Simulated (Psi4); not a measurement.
# One shape, several levels: CH2N (SMILES C=[N])

We compute a comparison of 4 runs (UB3LYP/6-31G*, UMP2/aug-pcseg-0, ULCCD/6-311+G**) of CH2N. 

The calculation is run with Psi4 1.11.

3 further runs of the same task are left out: 3 that didn't finish.

## Step 1: The system as given

The species is CH2N (4 atoms), meant as a doublet with charge 0. As SMILES, `C=[N]`. The shape is that of a GFN2-xTB optimisation.

Bond lengths: C1–N2 1.214 Å, C1–H3 1.097 Å, C1–H4 1.097 Å. Angles: N2–C1–H3 123.9°, N2–C1–H4 123.9°, H3–C1–H4 112.2°.

## Step 2: Energy and forces at UB3LYP/6-31G(d) (spherical functions) (run 1)

job.json

```json
{
 "schema_name": "qcschema_input",
 "schema_version": 1,
 "molecule": {
  "schema_name": "qcschema_molecule",
  "schema_version": 2,
  "symbols": ["C", "N", "H", "H"],
  "geometry": [0.00512116, 0.00360938, -0.00011338, 1.37632533, 1.11325656, 1.46589835, -1.63468869, 0.86704414, -0.92980195, 0.2532611, -1.98391007, -0.53598302],
  "molecular_charge": 0,
  "molecular_multiplicity": 2,
  "fix_symmetry": "c1"
 },
 "driver": "gradient",
 "model": {
  "method": "b3lyp",
  "basis": "6-31G*"
 },
 "keywords": {
  "reference": "uks",
  "puream": true,
  "e_convergence": 1e-09,
  "d_convergence": 1e-08,
  "scf_type": "pk",
  "dft_radial_points": 99,
  "dft_spherical_points": 590,
  "maxiter": 200,
  "scf_properties": ["MAYER_INDICES", "DIPOLE", "QUADRUPOLE"]
 }
}
```

The run is started by

```console
psi4 --qcschema job.json -n 1 --memory 1600MB
```

stdout:

```text
[...]
  Running in c1 symmetry.
[...]
  Nuclear repulsion =   28.021144498132287
[...]
  Multiplicity = 2
[...]
  Nalpha       = 8
  Nbeta        = 7
[...]
    Number of basis functions: 32
[...]
   @UKS iter   1:   -93.85923756810489   -3.59952e-01   1.40162e-02 DIIS/ADIIS
[...]
   @UKS iter  12:   -93.97771829498633   -1.25056e-12   8.45983e-09 DIIS
[...]
   @S^2 Observed:                7.589775054E-01
[...]
    Orbital Energies [Eh]
    ---------------------
    Alpha Occupied:
       1A    -14.363331     2A    -10.226445     3A     -0.928536
       4A     -0.612519     5A     -0.494590     6A     -0.382006
       7A     -0.355317     8A     -0.261511
    Alpha Virtual:
       9A     -0.002414    10A      0.106085    11A      0.180982
      12A      0.252667    13A      0.527232    14A      0.613051
      15A      0.622747    16A      0.663829    17A      0.757463
      18A      0.772609    19A      0.801899    20A      0.818317
      21A      0.903408    22A      1.258776    23A      1.489667
      24A      1.498506    25A      1.623121    26A      1.825205
[...]
  @UKS Final Energy:   -93.97771829498633
   => Energetics <=
    Nuclear Repulsion Energy =             28.0211444981322870
    One-Electron Energy =                -181.5732348618191168
    Two-Electron Energy =                  70.1032269052778219
    DFT Exchange-Correlation Energy =     -10.5288548365773220
    Empirical Dispersion Energy =           0.0000000000000000
    VV10 Nonlocal Energy =                  0.0000000000000000
    Total Energy =                        -93.9777182949863317
[...]
 Multipole Moments:
 ------------------------------------------------------------------------------------
     Multipole            Electronic (a.u.)      Nuclear  (a.u.)        Total (a.u.)
 ------------------------------------------------------------------------------------
 L = 1.  Multiply by 2.5417464519 to convert [e a0] to [Debye]
 Dipole X            :          0.7621869           -1.3217869           -0.5596000
 Dipole Y            :          0.6162736           -1.0686780           -0.4524044
 Dipole Z            :          0.8079489           -1.4028937           -0.5949448
 Magnitude           :                                                    0.9336923
 L = 2.  Multiply by 1.3450342976 to convert [e a0^2] to [Debye ang]
 Quadrupole XX       :        -20.3548579           11.5383707           -8.8164871
 Quadrupole XY       :         -5.6300986            5.2012452           -0.4288534
[...]
  -Total Gradient:
     Atom            X                  Y                   Z
    ------   -----------------  -----------------  -----------------
       1        0.032354521868     0.026116844077     0.033717843278
       2       -0.031277771720    -0.025308138035    -0.033158818476
       3        0.003121945169    -0.005951443746     0.000476719078
       4       -0.004198437059     0.005142948404    -0.001035462817
[...]
```

The result, in JSON:

```text
{
 "driver": "gradient",
 "model": {
  "method": "b3lyp",
  "basis": "6-31G*"
 },
 "success": true,
 "return_result": [0.032354521868208, 0.026116844077294005, 0.03371784327794705, -0.03127777172048912, -0.025308138035085637, -0.03315881847568031, 0.0031219451686745336, -0.005951443745524365, 0.00047671907832802507, -0.0041984370588643745, 0.005142948404187497, -0.0010354628167568575],
 "properties": {
  "calcinfo_nbasis": 32,
  "calcinfo_nmo": 32,
  "calcinfo_nalpha": 8,
  "calcinfo_nbeta": 7,
  "calcinfo_natom": 4,
  "nuclear_repulsion_energy": 28.021144498132287,
  "return_energy": -93.97771829498633,
  "return_gradient": [0.032354521868208, 0.026116844077294005, 0.03371784327794705, -0.03127777172048912, -0.025308138035085637, -0.03315881847568031, 0.0031219451686745336, -0.005951443745524365, 0.00047671907832802507, -0.0041984370588643745, 0.005142948404187497, -0.0010354628167568575],
  "scf_one_electron_energy": -181.57323486181912,
  "scf_two_electron_energy": 70.10322690527782,
  "scf_xc_energy": -10.528854836577322,
  "scf_dipole_moment": [-0.5596000124460936, -0.4524044494984458, -0.5949448100138466],
  "scf_total_energy": -93.97771829498633,
  "scf_total_gradient": [0.032354521868208, 0.026116844077294005, 0.03371784327794705, -0.03127777172048912, -0.025308138035085637, -0.03315881847568031, 0.0031219451686745336, -0.005951443745524365, 0.00047671907832802507, -0.0041984370588643745, 0.005142948404187497, -0.0010354628167568575],
  "scf_iterations": 12
 }
}
```

Wall time 13 s (1 thread of Intel Xeon Platinum 8259CL at 2.50GHz (Skylake/Cascade Lake), shared host); peak memory 0.42 GiB.

## Step 3: A single-point energy at UMP2/aug-pcseg-0 (density fitting for correlation, ddPCM tetrahydrofuran) (run 2)

ch2n.xyz

```xyz
4
CH2N
C      0.002710     0.001910    -0.000060
N      0.728320     0.589110     0.775720
H     -0.865040     0.458820    -0.492030
H      0.134020    -1.049840    -0.283630
```

calc.py

```python
import psi4

psi4.set_memory('1600 MB')
psi4.set_num_threads(1)
psi4.set_output_file('output.dat', False)

with open('ch2n.xyz') as f:
    atoms = ''.join(f.readlines()[2:])
geom = psi4.geometry('0 2\n' + atoms + 'symmetry c1')

options = {'basis': 'aug-pcseg-0', 'reference': 'uhf', 'scf_type': 'direct', 'freeze_core': True, 'mp2_type': 'df', 'ddx': True, 'ddx_model': 'pcm', 'ddx_solvent': 'tetrahydrofuran', 'ddx_radii_set': 'bondi'}
psi4.set_options(options)

energy_value, wavefunction = psi4.energy("mp2", return_wfn=True)
print(f'mp2 energy: {energy_value:.10f} Eh')
for k, v in sorted(psi4.core.scalar_variables().items()):
    print(f'{k:45s} {v:18.10f}')
```

The run is started by

```console
python calc.py
```

output.dat:

```text
[...]
  Running in c1 symmetry.
[...]
  Nuclear repulsion =   28.021144462925697
[...]
  Multiplicity = 2
[...]
  Nalpha       = 8
  Nbeta        = 7
[...]
    Number of basis functions: 32
[...]
   @DF-UHF iter   1:   -93.09526435244602   -7.35892e-01   8.79556e-03 ADIIS/DIIS
[...]
   @UHF iter  25:   -93.16680083148060   -9.80549e-12   2.77627e-09 DIIS
[...]
   @S^2 Observed:                9.039042971E-01
[...]
    Orbital Energies [Eh]
    ---------------------
    Alpha Occupied:
       1A    -15.631763     2A    -11.282637     3A     -1.295428
       4A     -0.822208     5A     -0.699727     6A     -0.605658
       7A     -0.531086     8A     -0.450464
    Alpha Virtual:
       9A      0.077523    10A      0.096226    11A      0.120935
      12A      0.129443    13A      0.185972    14A      0.210830
      15A      0.249086    16A      0.283512    17A      0.289339
      18A      0.306371    19A      0.343415    20A      0.391862
      21A      0.468493    22A      0.599356    23A      1.005139
      24A      1.088082    25A      1.094738    26A      1.136497
[...]
  @UHF Final Energy:   -93.16680083148060
   => Energetics <=
    Nuclear Repulsion Energy =             28.0211444629256974
    One-Electron Energy =                -180.5557672704514971
    Two-Electron Energy =                  59.3762438042806906
    DD Solvation Energy =                 -0.0084218282354863
    Total Energy =                        -93.1668008314806002
  UHF NO Occupations:
  HONO-2 :    6  A 1.9959077
[...]
 Multipole Moments:
 ------------------------------------------------------------------------------------
     Multipole            Electronic (a.u.)      Nuclear  (a.u.)        Total (a.u.)
 ------------------------------------------------------------------------------------
 L = 1.  Multiply by 2.5417464519 to convert [e a0] to [Debye]
 Dipole X            :          0.4848932           -1.3217869           -0.8368936
 Dipole Y            :          0.3921640           -1.0686780           -0.6765140
 Dipole Z            :          0.5131636           -1.4028937           -0.8897301
 Magnitude           :                                                    1.3963101
[...]
```

Standard output:

```text
mp2 energy: -93.3359443714 Eh
CURRENT CORRELATION ENERGY                         -0.1691435399
CURRENT ENERGY                                    -93.3359443714
CURRENT REFERENCE ENERGY                          -93.1668008315
CUSTOM SCS-MP2 CORRELATION ENERGY                  -0.1667838967
CUSTOM SCS-MP2 TOTAL ENERGY                       -93.3335847282
DD SOLVATION ENERGY                                -0.0084218282
HF KINETIC ENERGY                                  93.1923922053
HF POTENTIAL ENERGY                              -186.3591930368
HF TOTAL ENERGY                                   -93.1583790032
MP2 CORRELATION ENERGY                             -0.1691435399
MP2 DOUBLES ENERGY                                 -0.1691435399
MP2 OPPOSITE-SPIN CORRELATION ENERGY               -0.1273877501
MP2 SAME-SPIN CORRELATION ENERGY                   -0.0417557898
MP2 SINGLES ENERGY                                 -0.0000000000
MP2 TOTAL ENERGY                                  -93.3359443714
NUCLEAR REPULSION ENERGY                           28.0211444629
ONE-ELECTRON ENERGY                              -180.5557672705
PCM POLARIZATION ENERGY                             0.0000000000
PE ENERGY                                           0.0000000000
SCF ITERATION ENERGY                              -93.1668008315
SCF ITERATIONS                                     25.0000000000
SCF TOTAL ENERGY                                  -93.1668008315
SCS-MP2 CORRELATION ENERGY                         -0.1667838967
SCS-MP2 TOTAL ENERGY                              -93.3335847282
TWO-ELECTRON ENERGY                                59.3762438043
```

Run time: 6.9 s. Hardware: 1 thread of Intel Xeon Platinum 8259CL at 2.50GHz (Skylake/Cascade Lake), shared host; peak memory 0.2 GiB.

## Step 4: The energy at ULCCD/6-311+G(d,p) (DKH3, fitted SCF) (run 3)

ch2n.in

```
memory 1600 MB

molecule {
  0 2
  C
  N 1 1.213733
  H 1 1.097174 2 123.91425
  H 1 1.097193 3 112.20731 2 179.51078
  units angstrom
  symmetry c1
  no_reorient
  no_com
}

set basis 6-311+G**
set reference uhf
set scf_type disk_df
set cc_type conv
set relativistic dkh
set dkh_order 3

energy("lccd")
print_variables()
```

The run is started by

```console
psi4 -i ch2n.in -o ch2n.out -n 1
```

ch2n.out:

```text
[...]
  Running in c1 symmetry.
[...]
  Nuclear repulsion =   28.021148631439374
[...]
  Multiplicity = 2
[...]
  Nalpha       = 8
  Nbeta        = 7
[...]
    Number of basis functions: 56
[...]
   @DF-UHF iter   1:   -93.40629777359182   -7.98237e-01   5.88971e-03 ADIIS/DIIS
[...]
   @DF-UHF iter  16:   -93.49701301703683   -1.74651e-11   4.51179e-09 DIIS
[...]
   @S^2 Observed:                8.968545234E-01
[...]
    Orbital Energies [Eh]
    ---------------------
    Alpha Occupied:
       1A    -15.615696     2A    -11.274442     3A     -1.273122
       4A     -0.826321     5A     -0.689295     6A     -0.595269
       7A     -0.515373     8A     -0.446634
    Alpha Virtual:
       9A      0.070555    10A      0.084353    11A      0.093323
      12A      0.093555    13A      0.178288    14A      0.214359
      15A      0.229362    16A      0.255040    17A      0.255853
      18A      0.315771    19A      0.327448    20A      0.467056
      21A      0.606364    22A      0.634847    23A      0.730277
      24A      0.822392    25A      0.832746    26A      0.928684
[...]
  @DF-UHF Final Energy:   -93.49701301703683
   => Energetics <=
    Nuclear Repulsion Energy =             28.0211486314393738
    One-Electron Energy =                -181.3481546833813809
    Two-Electron Energy =                  59.8299930349051863
    Total Energy =                        -93.4970130170368350
  UHF NO Occupations:
  HONO-2 :    6  A 1.9960927
  HONO-1 :    7  A 1.9332380
[...]
 Multipole Moments:
 ------------------------------------------------------------------------------------
     Multipole            Electronic (a.u.)      Nuclear  (a.u.)        Total (a.u.)
 ------------------------------------------------------------------------------------
 L = 1.  Multiply by 2.5417464519 to convert [e a0] to [Debye]
 Dipole X            :          0.0049447           -0.0075470           -0.0026023
 Dipole Y            :          0.0003653           -0.0003285            0.0000368
 Dipole Z            :          1.1968069           -2.2039160           -1.0071091
 Magnitude           :                                                    1.0071124
[...]
	SCS-MP2 Total Energy (a.u.)        :   -93.80239369525813
	SOS-MP2 Total Energy (a.u.)        :   -93.80270869219557
	SCSN-MP2 Total Energy (a.u.)       :   -93.61950930742547
[...]
	SOS-PI-MP2 Total Energy (a.u.)     :   -93.82622374413086
[...]
	MP2 Total Energy (a.u.)            :   -93.80176370138325
[...]
```

Wall time 7.5 s (1 thread of Intel Xeon Platinum 8259CL at 2.50GHz (Skylake/Cascade Lake), shared host); peak memory 0.29 GiB.

## Step 5: The energy at ULCCD/6-311+G(d,p) (fitted SCF) (run 4)

ch2n.json

```json
{
 "schema_name": "qcschema_input",
 "schema_version": 1,
 "molecule": {
  "schema_name": "qcschema_molecule",
  "schema_version": 2,
  "symbols": ["C", "N", "H", "H"],
  "geometry": [0.00512116, 0.00360938, -0.00011338, 1.37632533, 1.11325656, 1.46589835, -1.63468869, 0.86704414, -0.92980195, 0.2532611, -1.98391007, -0.53598302],
  "molecular_charge": 0,
  "molecular_multiplicity": 2,
  "fix_symmetry": "c1",
  "fix_com": true,
  "fix_orientation": true
 },
 "driver": "energy",
 "model": {
  "method": "lccd",
  "basis": "6-311+G**"
 },
 "keywords": {
  "reference": "uhf",
  "scf_type": "disk_df",
  "cc_type": "conv"
 }
}
```

The run is started by

```console
psi4 --qcschema ch2n.json -n 1 --memory 1600MB
```

stdout:

```text
[...]
  Running in c1 symmetry.
[...]
  Nuclear repulsion =   28.021144498132291
[...]
  Multiplicity = 2
[...]
  Nalpha       = 8
  Nbeta        = 7
[...]
    Number of basis functions: 56
[...]
   @DF-UHF iter   1:   -93.36491541099639   -7.97271e-01   5.86543e-03 ADIIS/DIIS
[...]
   @DF-UHF iter  16:   -93.45521412100187   -1.75646e-11   4.46518e-09 DIIS
[...]
   @S^2 Observed:                8.967042450E-01
[...]
    Orbital Energies [Eh]
    ---------------------
    Alpha Occupied:
       1A    -15.609176     2A    -11.271319     3A     -1.272359
       4A     -0.826025     5A     -0.689481     6A     -0.595320
       7A     -0.515571     8A     -0.446776
    Alpha Virtual:
       9A      0.070557    10A      0.084313    11A      0.093346
      12A      0.093543    13A      0.178219    14A      0.214396
      15A      0.229376    16A      0.255079    17A      0.255835
      18A      0.315737    19A      0.327578    20A      0.467070
      21A      0.606331    22A      0.634870    23A      0.730197
      24A      0.822388    25A      0.832699    26A      0.929115
[...]
  @DF-UHF Final Energy:   -93.45521412100187
   => Energetics <=
    Nuclear Repulsion Energy =             28.0211444981322906
    One-Electron Energy =                -181.2849937649880019
    Two-Electron Energy =                  59.8086351458538417
    Total Energy =                        -93.4552141210018732
  UHF NO Occupations:
  HONO-2 :    6  A 1.9960928
  HONO-1 :    7  A 1.9333242
[...]
 Multipole Moments:
 ------------------------------------------------------------------------------------
     Multipole            Electronic (a.u.)      Nuclear  (a.u.)        Total (a.u.)
 ------------------------------------------------------------------------------------
 L = 1.  Multiply by 2.5417464519 to convert [e a0] to [Debye]
 Dipole X            :         -8.8879523            8.2835767           -0.6043757
 Dipole Y            :         -7.1861500            6.6975863           -0.4885637
 Dipole Z            :         -9.4373727            8.7948232           -0.6425495
 Magnitude           :                                                    1.0083820
[...]
	SCS-MP2 Total Energy (a.u.)        :   -93.76032668532271
	SOS-MP2 Total Energy (a.u.)        :   -93.76062839737899
	SCSN-MP2 Total Energy (a.u.)       :   -93.57766626436548
[...]
	SOS-PI-MP2 Total Energy (a.u.)     :   -93.78412180325417
[...]
	MP2 Total Energy (a.u.)            :   -93.75972326121010
[...]
```

The result, in JSON:

```text
{
 "driver": "energy",
 "model": {
  "method": "lccd",
  "basis": "6-311+G**"
 },
 "success": true,
 "return_result": -93.7929665405309,
 "properties": {
  "calcinfo_nbasis": 56,
  "calcinfo_nmo": 56,
  "calcinfo_nalpha": 8,
  "calcinfo_nbeta": 7,
  "calcinfo_natom": 4,
  "nuclear_repulsion_energy": 28.02114449813229,
  "return_energy": -93.7929665405309,
  "scf_one_electron_energy": -181.284993764988,
  "scf_two_electron_energy": 59.80863514585384,
  "scf_dipole_moment": [-0.6043756675729384, -0.48856369472663275, -0.6425495382719504],
  "scf_total_energy": -93.45521412100187,
  "scf_iterations": 16,
  "mp2_same_spin_correlation_energy": -0.06957508145659486,
  "mp2_opposite_spin_correlation_energy": -0.23493405875163362,
  "mp2_singles_energy": 0.0,
  "mp2_doubles_energy": -0.3045091402082285,
  "mp2_correlation_energy": -0.30450914020822495,
  "mp2_total_energy": -93.7597232612101
 }
}
```

It took 7.8 s on 1 thread of Intel Xeon Platinum 8259CL at 2.50GHz (Skylake/Cascade Lake), shared host; peak memory 0.29 GiB.

## Step 6: Overview of the runs

| run | level | task | integrals | energy (Eh) | HOMO energy (eV) | LUMO energy (eV) | ⟨S²⟩ | wall time |
| --- | --- | --- | --- | --- | --- | --- | --- | --- |
| 1 | UB3LYP/6-31G* (spherical functions) | gradient | pk | -93.977718 | -7.12 | -2.50 | 0.759 | 13 s |
| 2 | UMP2/aug-pcseg-0 (density fitting for correlation, ddPCM tetrahydrofuran) | energy | direct | -93.335944 | -12.26 | 2.11 | 0.904 | 6.9 s |
| 3 | ULCCD/6-311+G** (DKH3, fitted SCF) | energy | disk_df | -93.835028 | -12.15 | 1.90 | 0.897 | 7.5 s |
| 4 | ULCCD/6-311+G** (fitted SCF) | energy | disk_df | -93.792967 | -12.16 | 1.90 | 0.897 | 7.8 s |

## Step 7: Results

```
                                                         quantity         value
                                              run 4: total energy  -93.79297 Eh
run 4: HOMO energy (Hartree–Fock orbitals) (highest over α and β)     -12.16 eV
 run 4: LUMO energy (Hartree–Fock orbitals) (lowest over α and β)       1.90 eV
                                        run 4: correlation energy    -337.8 mEh
                         run 4: ⟨S²⟩ of the reference determinant         0.897
```

What this shows: Spin contamination of the reference: run 2 ⟨S²⟩ = 0.90, run 3 ⟨S²⟩ = 0.90, run 4 ⟨S²⟩ = 0.90. All runs together took 35 s, the longest 13 s.
